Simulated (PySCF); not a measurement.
Compound: 4-pentyne-2-one, C₅H₆O.
Numbering: `[CH:1]#[C:2][CH2:3][C:4]([CH3:5])=[O:6]` (hydrogens: H7 on C1; H8, H9 on C3; H10, H11, H12 on C5)

Cartesian coordinates in Å at the GFN2-xTB level; atoms count from 1:
```xyz
12
C5H6O angstrom
C      2.2690    0.8035    0.3407
C      1.4173   -0.0367    0.3232
C      0.3893   -1.0535    0.2769
C     -0.8265   -0.6272   -0.5394
C     -1.3567    0.7409   -0.2114
O     -1.3214   -1.3543   -1.3590
H      3.0218    1.5332    0.3636
H      0.0471   -1.2639    1.2956
H      0.7962   -1.9746   -0.1483
H     -2.2162    0.9708   -0.8351
H     -0.5735    1.4793   -0.3698
H     -1.6452    0.7818    0.8371
```

Theory: TDDFT PBE0/def2-SVPD, vertical, gas phase, core orbitals frozen in the response (PySCF 2.14.0, density-fitted response routines).

Each state is given a Gaussian of 0.5 eV full width at half maximum, with ε(max) = 2.175×10⁸ f / Δν̃ (Δν̃ the width in cm⁻¹). The width is an assumption, not a result. The curve ends short of the highest state used, and states not computed would add to its high-energy end.

```json
{"E (eV)": "3.69", "ε (L mol⁻¹ cm⁻¹)": "0"}
{"E (eV)": "3.76", "ε (L mol⁻¹ cm⁻¹)": "0"}
{"E (eV)": "3.84", "ε (L mol⁻¹ cm⁻¹)": "1"}
{"E (eV)": "3.92", "ε (L mol⁻¹ cm⁻¹)": "3"}
{"E (eV)": "4.00", "ε (L mol⁻¹ cm⁻¹)": "6"}
{"E (eV)": "4.08", "ε (L mol⁻¹ cm⁻¹)": "12"}
{"E (eV)": "4.16", "ε (L mol⁻¹ cm⁻¹)": "21"}
{"E (eV)": "4.23", "ε (L mol⁻¹ cm⁻¹)": "31"}
{"E (eV)": "4.31", "ε (L mol⁻¹ cm⁻¹)": "42"}
{"E (eV)": "4.39", "ε (L mol⁻¹ cm⁻¹)": "49"}
{"E (eV)": "4.47", "ε (L mol⁻¹ cm⁻¹)": "50"}
{"E (eV)": "4.55", "ε (L mol⁻¹ cm⁻¹)": "44"}
{"E (eV)": "4.62", "ε (L mol⁻¹ cm⁻¹)": "35"}
{"E (eV)": "4.70", "ε (L mol⁻¹ cm⁻¹)": "23"}
{"E (eV)": "4.78", "ε (L mol⁻¹ cm⁻¹)": "14"}
{"E (eV)": "4.86", "ε (L mol⁻¹ cm⁻¹)": "7"}
{"E (eV)": "4.94", "ε (L mol⁻¹ cm⁻¹)": "3"}
{"E (eV)": "5.01", "ε (L mol⁻¹ cm⁻¹)": "1"}
{"E (eV)": "5.09", "ε (L mol⁻¹ cm⁻¹)": "0"}
{"E (eV)": "5.17", "ε (L mol⁻¹ cm⁻¹)": "0"}
{"E (eV)": "5.25", "ε (L mol⁻¹ cm⁻¹)": "0"}
{"E (eV)": "5.33", "ε (L mol⁻¹ cm⁻¹)": "0"}
{"E (eV)": "5.40", "ε (L mol⁻¹ cm⁻¹)": "0"}
{"E (eV)": "5.48", "ε (L mol⁻¹ cm⁻¹)": "1"}
{"E (eV)": "5.56", "ε (L mol⁻¹ cm⁻¹)": "2"}
{"E (eV)": "5.64", "ε (L mol⁻¹ cm⁻¹)": "4"}
{"E (eV)": "5.72", "ε (L mol⁻¹ cm⁻¹)": "11"}
{"E (eV)": "5.79", "ε (L mol⁻¹ cm⁻¹)": "22"}
{"E (eV)": "5.87", "ε (L mol⁻¹ cm⁻¹)": "44"}
{"E (eV)": "5.95", "ε (L mol⁻¹ cm⁻¹)": "80"}
{"E (eV)": "6.03", "ε (L mol⁻¹ cm⁻¹)": "137"}
{"E (eV)": "6.11", "ε (L mol⁻¹ cm⁻¹)": "221"}
{"E (eV)": "6.18", "ε (L mol⁻¹ cm⁻¹)": "323"}
{"E (eV)": "6.26", "ε (L mol⁻¹ cm⁻¹)": "467"}
{"E (eV)": "6.34", "ε (L mol⁻¹ cm⁻¹)": "628"}
{"E (eV)": "6.42", "ε (L mol⁻¹ cm⁻¹)": "777"}
```

(1) Locate the maxima and give the states behind the curve.

(2) On this curve, what absorbance would a 10⁻³ mol/L sample give at 254 nm over a 1 cm path?

(3) Coming from long wavelengths, where does ε first pass 100 L mol⁻¹ cm⁻¹?

Answers

(1) 280 nm (4.44 eV), ε about 50, made up of S1 (100%) (ε in L mol⁻¹ cm⁻¹; maxima over ε = 5, shares over 10%). At its high-energy end, 6.42 eV, the curve is still rising (ε about 780, from S3). The states used: S1 4.44 eV (f 0.0009); S2 6.17 eV (f 0.0017); S3 6.49 eV (f 0.012); S4 6.60 eV (f 0.0012); S5 6.85 eV (f 0.0093); S6 7.02 eV (f 0.012).

(2) 254 nm is 4.881 eV, where ε is about 5.6 L mol⁻¹ cm⁻¹, so A = ε c l ≈ 0.0056 (Beer–Lambert, with the gas-phase spectrum and the assumed width).

(3) At about 207 nm (5.98 eV), 1.55 eV above S1.

One conformer stands for the species.

Time and hardware: the TDDFT PBE0/def2-SVPD run behind this (12 atoms in its input) took 39 s of wall time on one thread of Intel Xeon at 2.7 GHz, with a peak memory of 0.73 GiB. The host was shared with other jobs, which can slow a run.
